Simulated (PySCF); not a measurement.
# Polarisability of `c1cc[o+]cc1`

Compound: C5H5O (charge +1).
Geometry (PBE0-D3(BJ)/def2-SVP, Å), atoms numbered from 1 in this order:
```
atom  x, y, z in Å
C1    -0.3870    1.1239    0.0555
C2    -1.3000    0.0642    0.0391
C3    -0.8030   -1.2162   -0.0312
O4     0.4966   -1.4343   -0.0817
C5     1.3838   -0.4589   -0.0683
C6     0.9847    0.8553    0.0004
H7    -0.7434    2.1561    0.1114
H8    -2.3788    0.2243    0.0803
H9    -1.3898   -2.1372   -0.0518
H10    2.4134   -0.8202   -0.1164
H11    1.7343    1.6486    0.0108
```

Level: CAM-B3LYP/def2-SVPD (PySCF), static field, nuclei fixed, core orbitals frozen in the response. The polarisability tensor in these axes (au):

```
x   65.17  1.91 -0.99
y    1.91 60.38  1.18
z   -0.99  1.18 31.51
```

Question: Give the principal values, the mean and the anisotropy Δα = √{½[(α1 − α2)² + (α2 − α3)² + (α1 − α3)²]}.

Answer: Principal values 31.43, 59.79 and 65.85 au; mean 52.35 au = 7.76 Å³ = 8.63 × 10⁻⁴⁰ C²·m²/J; Δα = 31.83 au (61 % of the mean).

Question: Along which axes do the principal values lie, and how far do the nuclei extend along each?

Answer: Largest value along (0.94, 0.33, -0.02), where the nuclei span 4.35 Å; middle along (-0.33, 0.94, 0.05), 3.85 Å; least along (0.03, -0.04, 1.00), 0.00 Å. The response follows the extents in order.

Question: Rayleigh depolarisation ratio (linearly polarised light, static tensor)?

Answer: ρ = 3Δα²/(45ᾱ² + 4Δα²) = 3039.0/(123346 + 4052.1) = 0.0239.

Question: In TDDFT the mean static polarisability is Σ f/ω² over all singlet excitations (ω in hartree). How much of it do the 10 lowest give? Their energies (eV) and oscillator strengths: 5.31, 0.1439; 6.17, 0.0029; 6.44, 0.0098; 7.16, 0.0000; 7.63, 0.5028; 7.79, 0.0000; 8.10, 0.2694; 8.63, 0.0013; 8.78, 0.0081; 9.11, 0.0000.

Answer: They add up to 13.54 au, 25.9 % of the 52.35 au; the largest single term is 6.39 au, from the state at 7.63 eV. Terms in order: 3.78, 0.06, 0.17, 0.00, 6.39, 0.00, 3.04, 0.01, 0.08, 0.00 au. Higher excitations give the rest. The strengths listed sum to 0.938.

Geometry: PBE0-D3(BJ)/def2-SVP; no solvent, vibrations or thermal averaging.

Cost: the TDDFT CAM-B3LYP/def2-SVPD run behind this (11 atoms in its input) took 45 s of wall time on one thread (processor not recorded).
